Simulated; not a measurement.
Input (CCSD(T)/aug-cc-pVDZ):

Input:
```yaml
crystal:
  periodic: [false, false, false]
  atoms:
    - {symbol: C, position_ang: [-0.00000000, -0.00000000, -0.63014053]}
    - {symbol: N, position_ang: [0.00000000, 0.00000000, 0.54012046]}
basis:
  gaussian:
    orbitals: aug-cc-pVDZ
total_charge: -1
magnetization: {spin_polarized: false}
correlation: {method: ccsd_t, electrons: outside_noble_gas}
output: {forces: true}
```

End of the output:

```
WARN dft: RAYON_NUM_THREADS=1 ignored (pool sized by the plan → 1); use --threads N
Functional definition: HF
integrals: 0.01 GiB planned
472 factors; integrals over basis functions are off by at most 5.7e-4 eV
mean field: 0.07 GiB planned
mean field evaluation 1: about -2511.5557 eV, gradient 1.4e1 eV
mean field evaluation 2: about -2511.5576 eV, gradient 1.4e1 eV
mean field evaluation 4: about -2512.2573 eV, gradient 1.9e0 eV
mean field evaluation 8: about -2512.2699 eV, gradient 5.6e-5 eV
mean field evaluation 16: about -2512.2674 eV, gradient 1.0e-1 eV
mean field -2512.26992480 eV, -92.3242168586 hartree, gradient 7.7e-7 eV, S^2 0.000000; 0 other end points of the search recorded, 0 dependent functions left out
2 core orbitals not correlated
reference -2512.26992480 eV, -92.3242168586 hartree; 5, 5 occupied and 39, 39 virtual orbitals, 472 factors
densities: 0.09 GiB planned
second order -7.99979197 eV of doubles, -0.00000000 eV of singles
coupled cluster: 0.08 GiB planned
cycle   1  -7.80565861 eV  change    1.9e-1 eV  update   8.5e-2
cycle   2  -8.09087643 eV  change   -2.9e-1 eV  update   2.6e-2
cycle   3  -8.16030854 eV  change   -6.9e-2 eV  update   1.4e-2
cycle   4  -8.15642486 eV  change    3.9e-3 eV  update   4.2e-3
cycle   5  -8.15806553 eV  change   -1.6e-3 eV  update   1.8e-3
cycle   6  -8.15776348 eV  change    3.0e-4 eV  update   4.3e-4
cycle   7  -8.15749791 eV  change    2.7e-4 eV  update   1.7e-4
cycle   8  -8.15745946 eV  change    3.8e-5 eV  update   5.5e-5
cycle   9  -8.15743618 eV  change    2.3e-5 eV  update   1.6e-5
cycle  10  -8.15742515 eV  change    1.1e-5 eV  update   5.0e-6
perturbative correction -0.39875552 eV, -0.0146539952 hartree
the calculation of the forces begins
Total energy: -2520.82610547 eV, -92.6386506987 hartree
Atom 0 at    -0.000000    -0.000000    -0.630141 Å, force     0.000000     0.000000    -3.368612 eV/Å
Atom 1 at     0.000000     0.000000     0.540120 Å, force     0.000000    -0.000000     3.368612 eV/Å
Dipole moment:     0.000000     0.000000     0.143361 e Å
```
